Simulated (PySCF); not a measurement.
Bonds (- single, = double, # triple, : aromatic): C1-C2 1.481 Å, C2-Cl3 1.784 Å, C2=C4 1.386 Å, C4-O5 1.254 Å. C1 carries H6, H7, H8; C4 carries H9. Formal charges: O5 -1. Stereochemistry as in C/C(Cl)=C\[O-].

Total charge -1.

Geometry: PBE0-D3(BJ)/def2-SVP; GIAO absolute shieldings from PySCF 2.14, gas phase, non-relativistic, averaged over equivalent atoms.

At PBE0/pcSseg-1 (112 basis functions, 9 s wall time on 1 thread of an x86-64 server CPU, shared host):
```tsv
atoms	σ (ppm)
C4	19.8
C2	89.1
C1	166.3
Cl3	887.3
O5	13.7
H9	23.45
H6/H7/H8	29.30
```

**Question.** What do these become at PBE0/pcSseg-2?

**Answer.** 
| atoms | σ at PBE0/pcSseg-2 | change |
| --- | --- | --- |
| C4 | 13.3 | -6.5 |
| C2 | 87.2 | -1.9 |
| C1 | 165.6 | -0.7 |
| Cl3 | 864.5 | -22.8 |
| O5 | 26.4 | +12.7 |
| H9 | 22.99 | -0.46 |
| H6/H7/H8 | 29.06 | -0.24 |

The largest change is at Cl3 (chlorine bonded to C). Cost: 243 basis functions, 31 s wall time on 1 thread of an x86-64 server CPU, shared host. The order of the carbon signals is the same at both levels.

Carbons that carry Cl, above all several Cl atoms, come out too deshielded, partly because spin–orbit coupling is missing.
